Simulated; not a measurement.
# Nudged elastic band run: BFH4

The input (input.yaml):

```yaml
crystal:
  periodic: [false, false, false]
  atoms:
    - { symbol: B, position_ang: [-0.004462, 0.223156, 0.011292] }
    - { symbol: H, position_ang: [-0.0111, 0.624078, 1.136932] }
    - { symbol: H, position_ang: [1.025977, 0.163999, -0.578066] }
    - { symbol: H, position_ang: [-1.034644, 0.106957, -0.569807] }
    - { symbol: F, position_ang: [0.056114, -1.829445, 0.720889] }
    - { symbol: H, position_ang: [0.074014, -1.691347, 1.63916] }
basis:
  gaussian: { orbitals: def2-TZVP }
hamiltonian:
  xc: b3lyp
  dispersion: d4
neb:
  order_check: false
  images: 2
  f_tol: 0.05
  max_iterations: 60
  climbing: false
  final_atoms:
    - { symbol: B, position_ang: [0.01139506, -0.47499843, -0.5792342] }
    - { symbol: H, position_ang: [0.01628603, 0.22220667, 2.30282023] }
    - { symbol: H, position_ang: [1.04972674, 0.1095846, -0.63463788] }
    - { symbol: H, position_ang: [-1.05792699, 0.05234937, -0.61656934] }
    - { symbol: F, position_ang: [0.04800193, -1.79308294, -0.48340266] }
    - { symbol: H, position_ang: [0.03841622, -0.51866127, 2.37142384] }
  initial_path:
    images:
      - { positions_ang: [[-0.004462, 0.223156, 0.011292], [-0.0111, 0.624078, 1.136932], [1.025977, 0.163999, -0.578066], [-1.034644, 0.106957, -0.569807], [0.056114, -1.829445, 0.720889], [0.074014, -1.691347, 1.63916]] }
      - { positions_ang: [[-0.00306399, 0.07920438, 0.00883826], [-0.0024395, 0.19364193, 1.41053474], [1.02631338, 0.0691322, -0.58606732], [-1.03454805, 0.04566332, -0.57960001], [0.06646949, -1.63496789, 0.56656006], [0.05316768, -1.15527594, 1.54013426]] }
      - { positions_ang: [[0.00222169, -0.15351377, -0.1880038], [0.00668917, 0.05968482, 1.79916415], [1.03422996, 0.05099407, -0.60492461], [-1.04230904, 0.02746078, -0.59518745], [0.06376547, -1.62284721, 0.16512951], [0.04130175, -0.7643807, 1.78422221]] }
      - { positions_ang: [[0.01139506, -0.47499843, -0.5792342], [0.01628603, 0.22220667, 2.30282023], [1.04972674, 0.1095846, -0.63463788], [-1.05792699, 0.05234937, -0.61656934], [0.04800193, -1.79308294, -0.48340266], [0.03841622, -0.51866127, 2.37142384]] }
```

Launched with:

```bash
$ dft run input.yaml --threads 2 --pin off --max-ram 3072MiB --backend cpu --events-out ev --progress --plain --runs-dir out
```

Output, in part (warnings, iteration lines, the closing report on the highest movable image, with atoms numbered from 0):

```
NEB end point (image 0): max|allowed force component| = 1.194e-2 eV/Å (the criterion of neb.relax_end_points is 1.000e-2)
NEB end point (image 3): max|allowed force component| = 1.430e-2 eV/Å (the criterion of neb.relax_end_points is 1.000e-2)
NEB iter   1: max|band force component| = 5.567e0 eV/Å  barrier→ = 1.0463 eV  barrier← = 2.3363 eV  Δτ_max = 0.2000 Å  (91 SCF iters)
NEB iter   2: max|band force component| = 3.737e0 eV/Å  barrier→ = 0.4340 eV  barrier← = 1.7241 eV  Δτ_max = 0.2000 Å  (68 SCF iters)
NEB iter   3: max|band force component| = 1.970e0 eV/Å  barrier→ = 0.6370 eV  barrier← = 1.9271 eV  Δτ_max = 0.0879 Å  (59 SCF iters)
NEB iter   4: max|band force component| = 1.066e0 eV/Å  barrier→ = 0.5151 eV  barrier← = 1.8052 eV  Δτ_max = 0.0149 Å  (55 SCF iters)
NEB iter   5: max|band force component| = 6.109e-1 eV/Å  barrier→ = 0.4917 eV  barrier← = 1.7818 eV  Δτ_max = 0.0258 Å  (57 SCF iters)
NEB iter   6: max|band force component| = 1.278e-1 eV/Å  barrier→ = 0.4822 eV  barrier← = 1.7723 eV  Δτ_max = 0.0078 Å  (57 SCF iters)
NEB iter   7: max|band force component| = 5.437e-2 eV/Å  barrier→ = 0.4799 eV  barrier← = 1.7700 eV  Δτ_max = 0.0053 Å  (57 SCF iters)
NEB iter   8: max|band force component| = 4.422e-2 eV/Å  barrier→ = 0.4791 eV  barrier← = 1.7692 eV  Δτ_max = 0.0000 Å  (98 SCF iters)
Total energy: -3458.69600983 eV, -127.1047339729 hartree
Atom 0 at     0.008435    -0.107326     0.063928 Å, force    -0.012249     0.228236     0.043837 eV/Å
Atom 1 at     0.008134     0.203268     1.304357 Å, force    -0.011359     0.257249    -0.151855 eV/Å
Atom 2 at     1.050308     0.113252    -0.449492 Å, force    -0.020636     0.048609    -0.080711 eV/Å
Atom 3 at    -1.052481     0.050007    -0.433459 Å, force     0.018005     0.056496    -0.088742 eV/Å
Atom 4 at     0.057554    -1.738906     0.586748 Å, force    -0.002170    -0.018528     0.170150 eV/Å
Atom 5 at     0.033949    -0.922897     1.288318 Å, force     0.028410    -0.572062     0.107321 eV/Å
Dipole moment:    -0.002008     0.097713     0.239095 e Å
```

It converged. Neighbouring images differ by up to 1.6 eV, so the band resolves the path poorly. No image climbed, so the highest image needn't sit at the top of the path. So few images can step over the top or miss a turn of the path. The orbitals stay closed-shell, which can raise the energy where a bond breaks towards radicals; this wasn't checked here.

Final band (atoms are numbered from 1 in the order of the input):

```tsv
image	path coordinate (Å)	energy (kcal/mol)	B1–H2 (Å)	F5–H6 (Å)	B1–F5 (Å)
0	0.00	0.0	1.19	0.93	2.17
1	1.05	11.0	1.28	1.08	1.71
2	2.10	-25.5	2.07	2.16	1.34
3	3.15	-29.8	2.97	3.13	1.32
```

Time of the run: 18 s on 2 threads of Intel(R) Xeon(R) Platinum 8259CL CPU @ 2.50GHz (Skylake/Cascade Lake) (shared host), peak memory 0.15 GiB.
